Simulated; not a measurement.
in.yaml

```yaml
crystal:
  periodic: [false, false, false]
  atoms:
    - {symbol: Ge, position_ang: [0.000000, -0.068685, 0.621772]}
    - {symbol: O, position_ang: [0.000000, 0.226948, -2.908872]}
    - {symbol: H, position_ang: [0.000000, 1.347545, 1.363857]}
basis:
  gaussian: {orbitals: cc-pVDZ}
magnetization: {spin_polarized: true, initial_magnetization: 1}
correlation: {method: ccsd_t, electrons: outside_noble_gas}
output: {forces: true}
```

```sh
$ dft run in.yaml --threads 1 --pin off --events-out ev --progress --plain --max-ram 2393MiB
```

Log:

```
503 factors; integrals over basis functions are off by at most 9.6e-4 eV
mean field evaluation 1: about -58490.2456 eV, gradient 4.9e1 eV
mean field evaluation 2: about -58490.2506 eV, gradient 4.9e1 eV
mean field evaluation 4: about -58492.6176 eV, gradient 4.4e1 eV
mean field evaluation 8: about -58492.6181 eV, gradient 4.4e1 eV
mean field evaluation 16: about -58521.2861 eV, gradient 1.1e0 eV
mean field evaluation 32: about -58521.3187 eV, gradient 1.0e-8 eV
mean field evaluation 64: about -58522.3464 eV, gradient 2.5e-1 eV
mean field evaluation 96: about -58521.2923 eV, gradient 3.0e0 eV
mean field evaluation 128: about -58522.3086 eV, gradient 2.6e-1 eV
mean field evaluation 160: about -58522.3076 eV, gradient 8.1e-1 eV
...
cycle  19  -5.45068900 eV  change    1.8e-8 eV  update   1.3e-7
cycle  20  -5.45068894 eV  change    6.2e-8 eV  update   9.1e-8
cycle  21  -5.45068896 eV  change   -2.4e-8 eV  update   6.8e-8
cycle  22  -5.45068894 eV  change    2.7e-8 eV  update   5.6e-8
cycle  23  -5.45068895 eV  change   -1.6e-8 eV  update   4.6e-8
cycle  24  -5.45068896 eV  change   -8.1e-9 eV  update   3.7e-8
cycle  25  -5.45068894 eV  change    2.1e-8 eV  update   3.0e-8
cycle  26  -5.45068894 eV  change    3.8e-9 eV  update   2.4e-8
cycle  27  -5.45068894 eV  change  -8.1e-10 eV  update   2.2e-8
cycle  28  -5.45068894 eV  change  -6.2e-10 eV  update   2.0e-8
perturbative correction -0.06237233 eV, -0.0022921409 hartree
the calculation of the forces begins
the multipliers restart with 30 DIIS vectors
Total energy: -58527.86510524 eV, -2150.8593710056 hartree
Atom 0 at     0.000000    -0.068685     0.621772 Å, force     0.000000    -0.179731    -0.113591 eV/Å
Atom 1 at     0.000000     0.226948    -2.908872 Å, force    -0.000000     0.018659     0.095678 eV/Å
Atom 2 at     0.000000     1.347545     1.363857 Å, force    -0.000000     0.161072     0.017913 eV/Å
Dipole moment:     0.000000    -0.003491    -0.060680 e Å
```

Forces (eV/Å):
```
Ge   0.000 -0.180 -0.114
O    0.000  0.019  0.096
H    0.000  0.161  0.018
```

Ran on 1 thread of Arm Neoverse V2, shared host: 49 s wall, 0.14 GiB peak host memory.
